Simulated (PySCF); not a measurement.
Rigid-rotor lines calculated for a species of formula C3H7N (commonest isotopes; PBE0-D3(BJ)/def2-TZVP geometry optimisation, gas phase in PySCF), labelled J(Ka,Kc):

```csv
transition,MHz
"2(0,2) ← 1(0,1)",16950.4
"1(0,1) ← 0(0,0)",8475.4
"1(1,1) ← 0(0,0)",29580.0
"2(1,2) ← 1(1,1)",16836.1
"2(1,1) ← 1(1,0)",17065.6
```

(1) Find the rotational constants.

(2) What moments of inertia, asymmetry and inertial defect follow?

(3) Which dipole components do these lines need?

(4) Predict further lines from these constants: 2(1,1) ← 1(0,1); 3(1,2) ← 3(1,3); 3(2,2) ← 2(2,1); 1(1,0) ← 1(0,1); 3(2,2) ← 2(1,2); 3(2,1) ← 2(1,2); 3(3,0) ← 2(2,1); 3(3,1) ← 3(2,2); 2(1,2) ← 2(0,2); 3(0,3) ← 2(0,2); 3(1,3) ← 2(0,2); 3(1,3) ← 2(1,2).

(5) Which structure gave them?

Results:

(1) 1(0,1) ← 0(0,0) is B + C, 2(1,1) ← 1(1,0) is 3B + C and 2(1,2) ← 1(1,1) is B + 3C, so B − C is half the difference of the last two, 114.8 MHz. 1(1,1) ← 0(0,0) is A + C. A = 25399.7, B = 4295.1, C = 4180.3 MHz.

(2) I = 505379 MHz·u·Å² over each constant: Ia = 19.90, Ib = 117.66, Ic = 120.89 u·Å²; κ = (2B − A − C)/(A − C) = -0.989 (near-prolate asymmetric top); Δ = Ic − Ia − Ib = -16.67 u·Å².

(3) μa and μb (a-type: ΔKa even, ΔKc odd; b-type: both odd). The calculation gives |μa| = 0.36 D, |μb| = 0.82 D, |μc| = 0.90 D.

(4) 
```json
{"transition": "3(1,2) ← 3(1,3)", "MHz": "689", "type": "a", "branch": "Q"}
{"transition": "2(1,2) ← 2(0,2)", "MHz": "20990", "type": "c", "branch": "Q"}
{"transition": "1(1,0) ← 1(0,1)", "MHz": "21219", "type": "b", "branch": "Q"}
{"transition": "3(1,3) ← 2(1,2)", "MHz": "25254", "type": "a", "branch": "R"}
{"transition": "3(0,3) ← 2(0,2)", "MHz": "25424", "type": "a", "branch": "R"}
{"transition": "3(2,2) ← 2(2,1)", "MHz": "25426", "type": "a", "branch": "R"}
{"transition": "2(1,1) ← 1(0,1)", "MHz": "38285", "type": "c", "branch": "R"}
{"transition": "3(1,3) ← 2(0,2)", "MHz": "46244", "type": "b", "branch": "R"}
{"transition": "3(2,2) ← 2(1,2)", "MHz": "89084", "type": "c", "branch": "R"}
{"transition": "3(2,1) ← 2(1,2)", "MHz": "89087", "type": "b", "branch": "R"}
{"transition": "3(3,1) ← 3(2,2)", "MHz": "105810", "type": "b", "branch": "Q"}
{"transition": "3(3,0) ← 2(2,1)", "MHz": "131236", "type": "b", "branch": "R"}
```

(5) `C=CCN` (allylamine), point group C1. Three constants can't fix a structure by themselves; this is the one that was computed:
```xyz
11
C3H7N angstrom
C      1.777    0.052   -0.456
C      0.714    0.228    0.316
C     -0.590   -0.473    0.132
N     -1.669    0.498    0.014
H      2.703    0.584   -0.274
H      1.759   -0.638   -1.294
H      0.748    0.937    1.141
H     -0.794   -1.080    1.023
H     -0.508   -1.170   -0.716
H     -2.568    0.035   -0.012
H     -1.572    1.025   -0.845
```

The values belong to one conformer (point group C1) with, in the numbering `[CH2:1]=[CH:2][CH2:3][NH2:4]`, C1–C2–C3–N4 -125°, C2–C3–N4–H -174° and 67°. Not checked by PBE0-D3(BJ)/def2-TZVP frequencies. These are rigid-rotor constants of the computed structure; measured ground-state constants (B0) also hold zero-point vibration. A rigid rotor knows nothing of inversion at nitrogen, which can split or shift real lines. Quadrupole hyperfine structure (14N) is left out.

The PBE0-D3(BJ)/def2-TZVP geometry optimisation behind this (11 atoms in its input) took 32 s of wall time on one thread of Arm Neoverse V1, with a peak memory of 0.72 GiB. The host was shared with other jobs, which can slow a run.
